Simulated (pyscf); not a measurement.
Homolytic dissociation enthalpies at 298 K of Bi–Te, Sb–Se, Sb–Te, S–Sb bonds in 8 gas-phase molecules, in kcal/mol. PySCF, gas phase, ωB97X-D3(BJ)/def2-SVP geometries. Both columns use the same structures and thermal terms. Rows were drawn at random from the closed-shell molecules with such a bond whose radicals are computed, keep their shape and have no isomer in the data more than 5 kcal/mol lower.

| row | molecule | radicals | PBE/def2-TZVP | ωB97M-D3(BJ)/def2-TZVP |
|---|---|---|---|---|
| 1 | H₃C–Sb(CH₃)–TeH | H₃C–Sb•–CH₃ + TeH• | 50.8 | 47.0 |
| 2 | H₃Ge–Te–SbH₂ | H₃Ge–Te• + SbH₂• | 47.5 | 43.2 |
| 3 | H₂Sb–Se–SbH₂ | SbH₂• + •Se–SbH₂ | 49.6 | 47.9 |
| 4 | H₃C–CH₂–Sb(SH)–CH₂–CH₃ | H₃C–CH₂–Sb•–CH₂–CH₃ + SH• | 65.3 | 64.6 |
| 5 | H₃C–Sb(CH₃)–SH | H₃C–Sb•–CH₃ + SH• | 64.9 | 63.5 |
| 6 | H₃C–Bi(CH₃)–TeH | H₃C–Bi•–CH₃ + TeH• | 49.4 | 44.5 |
| 7 | H₂Sb–Te–SbH₂ | SbH₂• + H₂Sb–Te• | 45.4 | 41.8 |
| 8 | H₂N–Sb(NH₂)–SH | H₂N–Sb•–NH₂ + SH• | 65.4 | ? |

Fit a line that carries the PBE values to the last column and predict row 8.

In the 7 complete rows the last column lies -4.9 to -0.7 kcal/mol from PBE (mean -2.9, median -3.6). Least squares gives y = -10.9 + 1.15·x with residuals of 0.9 kcal/mol (root mean square). For row 8: -10.9 + 1.15 × 65.4 = 64.3 kcal/mol, an extrapolation. The computed value is 64.2 kcal/mol, 0.1 under the line. Left out: the spin-orbit lowering of SH, TeH, which is large for Br, Se, Te and I. Elements up to Kr have no core potential and no relativistic terms here. Elements past Kr carry the def2 core potentials, without spin-orbit coupling.
